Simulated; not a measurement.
Job for the program: R-CCSD(T)/aug-cc-pVDZ on C2H2 (SMILES C#C).

Input:
```yaml
crystal:
  periodic: [false, false, false]
  atoms:
    - {symbol: C, position_ang: [-0.10942028, 0.01108403, 3.01310794]}
    - {symbol: C, position_ang: [-0.19440032, 0.01963016, 4.20756549]}
    - {symbol: H, position_ang: [-0.03404900, 0.00335707, 1.95059316]}
    - {symbol: H, position_ang: [-0.26973818, 0.02690537, 5.26743600]}
basis:
  gaussian:
    orbitals: aug-cc-pVDZ
magnetization: {spin_polarized: false}
correlation: {method: ccsd_t, electrons: outside_noble_gas}
scf: {lower_state_search: off}
```

It printed:

```
WARN dft: RAYON_NUM_THREADS=1 ignored (pool sized by the plan → 1); use --threads N
Functional definition: HF
these checks for a lower state are left out or cut short: stability, starts, cluster_reference, orbital_swaps, neighbouring_geometries, increment
integrals: 0.04 GiB planned
648 factors; integrals over basis functions are off by at most 1.0e-3 eV
mean field: 0.09 GiB planned
mean field evaluation 1: about -2089.0853 eV, gradient 2.3e1 eV
mean field evaluation 2: about -2089.0856 eV, gradient 2.3e1 eV
mean field evaluation 4: about -2090.6043 eV, gradient 1.6e0 eV
mean field evaluation 8: about -2090.6143 eV, gradient 3.6e-5 eV
mean field -2090.61427386 eV, -76.8286574951 hartree, gradient 9.0e-7 eV, S^2 0.000000; 0 other end points of the search recorded, 0 dependent functions left out
2 core orbitals not correlated
reference -2090.61427386 eV, -76.8286574951 hartree; 5, 5 occupied and 57, 57 virtual orbitals, 648 factors
second order -7.12939300 eV of doubles, -0.00000000 eV of singles
coupled cluster: 0.13 GiB planned
cycle   1  -7.27858834 eV  change   -1.5e-1 eV  update   6.5e-2
cycle   2  -7.51010795 eV  change   -2.3e-1 eV  update   2.2e-2
cycle   3  -7.56501608 eV  change   -5.5e-2 eV  update   1.0e-2
cycle   4  -7.57079957 eV  change   -5.8e-3 eV  update   3.2e-3
cycle   5  -7.57200255 eV  change   -1.2e-3 eV  update   7.6e-4
cycle   6  -7.57208850 eV  change   -8.6e-5 eV  update   1.9e-4
cycle   7  -7.57215808 eV  change   -7.0e-5 eV  update   4.3e-5
cycle   8  -7.57217535 eV  change   -1.7e-5 eV  update   1.3e-5
cycle   9  -7.57217094 eV  change    4.4e-6 eV  update   3.3e-6
perturbative correction -0.32980008 eV, -0.0121199292 hartree
Total energy: -2098.51624487 eV, -77.1190495736 hartree
Checks for a lower state left out: stability, starts, cluster_reference, orbital_swaps, neighbouring_geometries, increment
```

The run converged.

Cost: very roughly 1.6 core-seconds.
